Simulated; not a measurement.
Input file:

```yaml
crystal:
  periodic: [false, false, false]
  atoms:
    - {symbol: Fe, position_ang: [0.000000, 0.000000, 0.000000]}
    - {symbol: N, position_ang: [0.000000, 0.000000, 1.727600]}
basis:
  gaussian: {orbitals: def2-SVP}
total_charge: 1
magnetization: {spin_polarized: false, initial_magnetization: 2}
correlation: {method: fic_mrcisd_q_relaxed, electrons: outside_noble_gas, active_space: {window: {electrons: 12, orbitals: 10}, shells: [{species: Fe, l: s, shell: 4}, {species: Fe, l: d, shell: 3}, {species: "N", l: s, shell: 2}, {species: "N", l: p, shell: 2}]}}
```

```sh
$ dft run in.yaml --threads 1 --pin off --events-out ev --progress --plain --max-ram 2393MiB
```

Log:

```
815 factors; integrals over basis functions are off by at most 1.7e-7 eV
mean field evaluation 1: about -35771.3238 eV, gradient 1.4e2 eV
mean field evaluation 2: about -35771.4245 eV, gradient 1.4e2 eV
mean field evaluation 4: about -35789.2391 eV, gradient 9.8e1 eV
mean field evaluation 8: about -35810.6666 eV, gradient 2.3e0 eV
mean field evaluation 16: about -35810.6952 eV, gradient 9.6e-2 eV
mean field evaluation 32: about -35813.0169 eV, gradient 1.2e0 eV
mean field evaluation 64: about -35812.9899 eV, gradient 1.8e-6 eV
mean field evaluation 96: about -35813.0433 eV, gradient 2.5e-6 eV
mean field evaluation 128: about -35813.7487 eV, gradient 5.8e-3 eV
mean field evaluation 160: about -35812.5623 eV, gradient 1.8e0 eV
...
mean field -35813.74870366 eV, -1316.1309894288 hartree, gradient 5.6e-6 eV, S^2 2.000000; 29 other end points of the search recorded, 0 dependent functions left out
reference -35813.74870366 eV, -1316.1309894288 hartree; 17, 15 occupied and 28, 30 virtual orbitals, 815 factors
state -35820.04922822 eV, -1316.3625294357 hartree
...
contracted CI cycle   8: correlation -5.63695654 eV, -0.2071543319 hartree, residual 1.66e-1 eV
contracted CI cycle   9: correlation -5.63728022 eV, -0.2071662269 hartree, residual 1.07e-1 eV
contracted CI cycle  10: correlation -5.63743818 eV, -0.2071720319 hartree, residual 7.00e-2 eV
contracted CI cycle  11: correlation -5.63751011 eV, -0.2071746754 hartree, residual 4.19e-2 eV
contracted CI cycle  12: correlation -5.63753544 eV, -0.2071756061 hartree, residual 2.49e-2 eV
contracted CI cycle  13: correlation -5.63754256 eV, -0.2071758678 hartree, residual 1.43e-2 eV
contracted CI cycle  14: correlation -5.63754494 eV, -0.2071759552 hartree, residual 8.04e-3 eV
contracted CI cycle  15: correlation -5.63754561 eV, -0.2071759799 hartree, residual 4.57e-3 eV
contracted CI cycle  16: correlation -5.63754585 eV, -0.2071759886 hartree, residual 2.37e-3 eV
contracted CI cycle  17: correlation -5.63754592 eV, -0.2071759913 hartree, residual 1.35e-3 eV
state -35820.04922822 eV, -1316.3625294357 hartree; corrected -35826.03235846 eV, -1316.5824054163 hartree
Total energy: -35826.03235846 eV, -1316.5824054163 hartree
Checks for a lower state left out: starts, orbital_swaps
```

Natural occupations: 1.9942 1.9936 1.8740 1.5596 1.5596 1.0336 1.0004 0.4453 0.4453 0.0943.

Ran on 1 thread of Arm Neoverse V1, shared host: 30 s wall, 0.55 GiB peak host memory.
